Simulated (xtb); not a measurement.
C2H3O, charge -1, quintet, at a GFN2-xTB geometry of the parent state (a higher spin typed on purpose: for a closed-shell molecule this is an excited state); GFN2-xTB (xtb).

The xtb input:
```
$ xtb mol.xyz --gfn 2 --chrg -1 --uhf 4 --json

# file mol.xyz
6

O      1.20222232     0.35798886     0.02041500
C     -0.02392463     0.67055660    -0.01272229
C     -0.96955705    -0.66523219    -0.00962122
H     -0.42231874    -1.62047315     0.01999328
H     -1.63707983    -0.62162665     0.85936536
H     -1.59748991    -0.65375760    -0.90861757
```

It wrote (shortened):

```
   ID    Z sym.   atoms
    1    8 O      1
    2    6 C      2, 3
    3    1 H      4-6

           -------------------------------------------------
          |                Calculation Setup                |
           -------------------------------------------------

           -------------------------------------------------
          |                 G F N 2 - x T B                 |
           -------------------------------------------------

          ...................................................
          :                      SETUP                      :
          :.................................................:
          :  # basis functions                  15          :
          :  # atomic orbitals                  15          :
          :  # shells                            9          :
          :  # electrons                        18          :
          :  max. iterations                   250          :
          :  Hamiltonian                  GFN2-xTB          :
          :  restarted?                      false          :
          :  GBSA solvation                  false          :
          :  PC potential                    false          :
          :  electronic temp.          300.0000000     K    :
          :  accuracy                    1.0000000          :
          :  -> integral cutoff          0.2500000E+02      :
          :  -> integral neglect         0.1000000E-07      :
          :  -> SCF convergence          0.1000000E-05 Eh   :
          :  -> wf. convergence          0.1000000E-03 e    :
          :  Broyden damping             0.4000000          :
          :  net charge                         -1          :
          :  unpaired electrons                  4          :
          ...................................................

 iter      E             dE          RMSdq      gap      omega  full diag
   1     -9.4527800 -0.945278E+01  0.437E+00    2.26       0.0  T
   2     -9.4683623 -0.155823E-01  0.228E+00    1.70       1.0  T
   3     -9.4674891  0.873219E-03  0.122E+00    1.80       1.0  T
   4     -9.4683009 -0.811751E-03  0.406E-01    1.74       1.0  T
   5     -9.4693599 -0.105907E-02  0.145E-01    1.75       1.0  T
   6     -9.4693788 -0.188356E-04  0.656E-02    1.75       1.0  T
   7     -9.4693798 -0.992716E-06  0.614E-03    1.76       6.6  T
   8     -9.4693798 -0.617838E-07  0.271E-03    1.76      15.0  T
   9     -9.4693798 -0.460238E-08  0.517E-04    1.76      78.9  T
  10     -9.4693798  0.269104E-09  0.486E-04    1.76      84.0  T

   *** convergence criteria satisfied after 10 iterations ***

         :::::::::::::::::::::::::::::::::::::::::::::::::::::
         ::                     SUMMARY                     ::
         :::::::::::::::::::::::::::::::::::::::::::::::::::::
         :: total energy              -9.391794056936 Eh    ::
         :: gradient norm              0.516508351078 Eh/a0 ::
         :: HOMO-LUMO gap              1.755821550843 eV    ::
         ::.................................................::
         :: SCC energy                -9.469379748509 Eh    ::
         :: -> isotropic ES            0.166189923596 Eh    ::
         :: -> anisotropic ES          0.001461560921 Eh    ::
         :: -> anisotropic XC          0.001715787720 Eh    ::
         :: -> dispersion             -0.002415453734 Eh    ::
         :: repulsion energy           0.077585691573 Eh    ::
         :: add. restraining           0.000000000000 Eh    ::
         :: total charge              -1.000000000000 e     ::
         :::::::::::::::::::::::::::::::::::::::::::::::::::::

           -------------------------------------------------
          |                Property Printout                |
           -------------------------------------------------

    * Orbital Energies and Occupations

         #    Occupation            Energy/Eh            Energy/eV
      -------------------------------------------------------------
         1        2.0000           -0.4096019             -11.1458
         2        2.0000           -0.3594226              -9.7804
         3        2.0000           -0.2930294              -7.9737
         4        2.0000           -0.2541944              -6.9170
         5        2.0000           -0.2506951              -6.8218
         6        2.0000           -0.2280224              -6.2048
         7        2.0000           -0.2119299              -5.7669
         8        1.0000           -0.1640158              -4.4631
         9        1.0000           -0.0317941              -0.8652
        10        1.0000            0.0635382               1.7290
        11        1.0000            0.3160889               8.6012 (HOMO)
        12                          0.3806141              10.3570 (LUMO)
        13                          0.4162865              11.3277
        14                          0.4183082              11.3827
        15                          0.7117617              19.3680
      -------------------------------------------------------------
                  HL-Gap            0.0645253 Eh            1.7558 eV
             Fermi-level            0.0801893 Eh            2.1821 eV

     #   Z          covCN         q      C6AA      α(0)
     1   8 O        0.856    -0.466    23.045     6.436
     2   6 C        1.810    -0.221    37.710     9.923
     3   6 C        3.725    -0.110    22.708     6.804
     4   1 H        0.923    -0.074     4.730     3.401
     5   1 H        0.924    -0.065     4.478     3.309
     6   1 H        0.924    -0.065     4.478     3.309

 Mol. C6AA /au·bohr⁶  :        485.924967
 Mol. C8AA /au·bohr⁸  :      10440.883293
 Mol. α(0) /au        :         33.182749

Wiberg/Mayer (AO) data.
largest (>0.10) Wiberg bond orders for each atom

 ---------------------------------------------------------------------------
     #   Z sym  total        # sym  WBO       # sym  WBO       # sym  WBO
 ---------------------------------------------------------------------------
     1   8 O    1.743 --     2 C    1.481     3 C    0.224
     2   6 C    1.924 --     1 O    1.481     3 C    0.332
     3   6 C    3.381 --     5 H    0.950     6 H    0.950     4 H    0.926
                             2 C    0.332     1 O    0.224
     4   1 H    0.990 --     3 C    0.926
     5   1 H    0.994 --     3 C    0.950
     6   1 H    0.994 --     3 C    0.950
 ---------------------------------------------------------------------------

Topologies differ in total number of bonds
Writing topology from bond orders to xtbtopo.mol

molecular dipole:
                 x           y           z       tot (Debye)
 q only:       -0.392      -0.074      -0.007
   full:       -0.632      -0.195      -0.011       1.683
molecular quadrupole (traceless):
                xx          xy          yy          xz          yz          zz
 q only:       -3.041      -2.423       0.576      -0.079      -0.020       2.465
  q+dip:       -2.911      -2.193       0.189      -0.086      -0.003       2.722
   full:       -2.761      -1.822       0.591      -0.077      -0.012       2.171

           -------------------------------------------------
          | TOTAL ENERGY               -9.391794056936 Eh   |
          | GRADIENT NORM               0.516508351078 Eh/α |
          | HOMO-LUMO GAP               1.755821550843 eV   |
           -------------------------------------------------

normal termination of xtb
```
